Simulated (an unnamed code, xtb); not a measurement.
Stretching the B1–H2 bond in BH3 (SMILES B) (multiplicity 1 held, fragments rigid). Energies count from the point at 1.189 Å.
Geometry at that point (charge 0, multiplicity 1):
```xyz
4

B      0.00000     0.00000     0.00000
H     -0.12726     1.18258    -0.00145
H     -0.96040    -0.70151    -0.01499
H      1.08766    -0.48107     0.01644
```

Restricted levels (R-, RO-) in cc, def2 and unpolarised 6-31G sets keep to the state of the molecule at rest. U- levels take the lowest unrestricted solution at each point, which mixes spins at long bonds. Active spaces are followed from a long bond inwards. Left out are points that failed, MP2 points that dive below the minimum, coupled-cluster points behind a jump of the amplitudes or a sharp parting from full CI or MRCI, small-basis points behind a change of solution, and semi-empirical points at long bonds. Curves can end on different states.

Cores are frozen in the correlated methods.

The values were computed with the unnamed code (Gaussian orbitals); xtb for the GFN methods. Values without a source in brackets are computed. The GFN methods have no spin term and hold the electronic entropy of 300 K.

Energies in eV.

```tsv
R (Å)	GFN2-xTB	R-B3LYP/cc-pVTZ	U-B3LYP/cc-pVTZ	FIC-MRCISD+Q on CASSCF(2,2)/cc-pVTZ
0.952	0.97	1.03	1.03	1.06
1.070	0.13	0.20	0.20	0.21
1.189	0.00	0.00	0.00	0.00
1.308	0.19	0.14	0.14	0.14
1.427	0.51	0.47	0.47	0.46
1.606	(withheld)	1.13	1.13	1.11
1.784	1.75	1.83	1.83	1.80
2.081	2.78	2.93	2.93	2.84
2.379	3.66	3.86	3.83	3.63
2.736	(withheld)	4.73	4.39	4.24
3.211	5.15	5.54	4.68	4.61
3.806	left out	6.16	4.78	4.75
```

Q: What belongs in the gaps?

A: 
- 2.736, GFN2-xTB: 4.47
- 1.606, GFN2-xTB: 1.10

Doubts at one or more of the structures used: a restricted determinant that unrestricted orbitals would lower (R-B3LYP/cc-pVTZ); a spin-contaminated determinant (U-B3LYP/cc-pVTZ).

The unnamed code is a program for electronic structure.
